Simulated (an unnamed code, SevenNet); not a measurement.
## 1T (CdI2-type) HfTe₂: lattice parameter a by level of theory

No measured value is used here.

| level (code) | value (Å) |
|---|---|
| SevenNet-l3i5 | 4.001 |
| LDA (unnamed code) | 3.837 |
| PBE (unnamed code) | 3.977 |
| PBE+SOC (unnamed code) | 3.971 |
| PBEsol (unnamed code) | 3.876 |
| PBE-D4 (unnamed code) | [?] |
| rVV10 (unnamed code) | [?] |
| HSE06 (unnamed code) | [?] |
| PBE0 (unnamed code) | 4.004 |

Q: Fill in the missing entries.

A: 
- PBE-D4 (unnamed code), value (Å): 3.905
- rVV10 (unnamed code), value (Å): 4.012
- HSE06 (unnamed code), value (Å): 3.998

Density-functional levels without +SOC have no spin–orbit coupling. SevenNet-l3i5, LDA, PBE, PBE+SOC, PBEsol, PBE-D4, rVV10, HSE06, PBE0: the relaxation could not lower the start's symmetry, so the cell can be a saddle point above a distorted one. LDA: LDA has no dispersion term either, though it tends to give short spacings of layers, chains or molecules. PBE, PBE+SOC, PBEsol, HSE06, PBE0: the cell comes from a level without a dispersion term, which matters for the spacing of layers, chains or molecules. Cutoffs and k meshes differ between the levels. The unnamed code's density-functional and Hartree–Fock values are scalar-relativistic unless marked +SOC, with PAW data made under PBE.

Machine-learned potentials (SevenNet-l3i5) are trained on DFT data: a solid inside that data is no test of them.
